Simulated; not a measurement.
C4H8O2 can be A, `C=COCCO`, or B, `CCCC(=O)O`.

Gas-phase electronic energies from the program, PBE0-D4/def2-TZVP geometries. CCSD(T)/CBS adds triple-zeta CCSD(T) − MP2 to the extrapolated MP2 energy (def2 sets, frozen cores). DFT in def2-TZVPP. B3LYP here is the variant with VWN-RPA as its local correlation; programs differ in this. One conformer a species, not always the lowest.

Q: Which is lower in electronic energy at CCSD(T)/CBS, and by how much? (An estimate is asked.)

A: the program gave: B, by 42.3 kcal/mol.

Q: Give E(B) − E(A) in kcal/mol with r2SCAN-D4, B3LYP-D4, ωB97M-V, PBE0-D4, MP2/def2-TZVPP, CCSD(T)/def2-TZVPP, B3LYP. (An estimate is asked.)

A: Computed: r2SCAN-D4 -44.3, B3LYP-D4 -42.0, ωB97M-V -43.4, PBE0-D4 -44.1, MP2/def2-TZVPP -45.3, CCSD(T)/def2-TZVPP -43.0, B3LYP -41.5. None reverses the order clearly.

Largest T1 diagnostic: 0.013.

Wall-clock times of runs on species here: PBE0-D4/def2-TZVP relaxation (2 runs), 9 to 23 s each. They ran on one NVIDIA H100 GPU, with 2 threads of AMD EPYC 7R13. Shared hosts and GPUs; development build.
